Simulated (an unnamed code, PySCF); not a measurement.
Species: C4H9O (charge 0, doublet). It need not be the lowest isomer of its formula. SMILES: [CH2]C(C)OC
Coordinates optimised at B3LYP-D3(BJ)/def2-TZVP (unnamed code):
```
C
H 1 1.1017
O 1 1.4254 2 108.80
C 3 1.4125 1 113.80 2 -51.90
H 4 1.0889 3 107.06 1 178.30
H 4 1.0957 5 109.13 3 -121.38
H 4 1.0980 5 109.02 6 -118.24
C 1 1.4880 2 109.18 3 -122.56
H 8 1.0812 1 120.97 2 -33.98
H 8 1.0821 9 118.87 1 170.10
C 1 1.5301 2 108.31 3 115.02
H 11 1.0903 1 110.57 2 61.55
H 11 1.0905 12 108.72 1 -120.74
H 11 1.0911 12 109.05 13 -118.46
```
Charge 0, spin multiplicity 2.


Property: enthalpy of formation at 298 K (from the atomisation energy, B3LYP-D3(BJ)/def2-TZVP harmonic zero-point and thermal terms from PySCF, and the atoms' enthalpies of formation in the G2/97 table; no spin-orbit terms, and no core term in the frozen-core levels), in kcal/mol. Valence correlation only, unless marked. UHF or UKS for open shells. Spin-orbit coupling is left out. Non-relativistic. The coupled-cluster limit lacks core correlation, which all-electron functionals hold. Basis-set limits of correlation are two-point, X^-3; Hartree-Fock from the larger set.

```csv
level,program,enthalpy of formation at 298 K (kcal/mol)
HF/6-31G,unnamed code,373.1
PBE/def2-TZVPD,unnamed code,-31.1
PBE-D4/def2-TZVPD,unnamed code + dftd4,-36.7
revPBE-D4/def2-TZVPD,unnamed code + dftd4,-7.2
B3LYP/def2-TZVPD,unnamed code,-2.0
PBE0/STO-3G,unnamed code,-241.5
PBE0/def2-SVP,unnamed code,-25.1
r2SCAN0-D4/def2-TZVPD,unnamed code + dftd4,0.2
HSE06/def2-TZVPD,unnamed code,-13.9
MP2/6-31G,unnamed code,172.2
MP2/cc-pVDZ,unnamed code,70.4
MP2/cc-pVQZ,unnamed code,-10.6
RI-MP2/cc-pVTZ,unnamed code,7.3
RI-MP2/cc-pVQZ,unnamed code,-10.5
SCS-MP2/STO-3G,unnamed code,-15.8
CCSD/STO-3G,unnamed code,-27.7
CCSD/cc-pVDZ,unnamed code,92.7
CCSD/cc-pVQZ,unnamed code,20.6
"CCSD/CBS(cc-pVTZ,cc-pVQZ)",unnamed code,10.2
CCSD(T) with core electrons/cc-pwCVTZ,unnamed code,15.0
"CCSD(T)/CBS(cc-pVTZ,cc-pVQZ)",unnamed code,-7.7
```
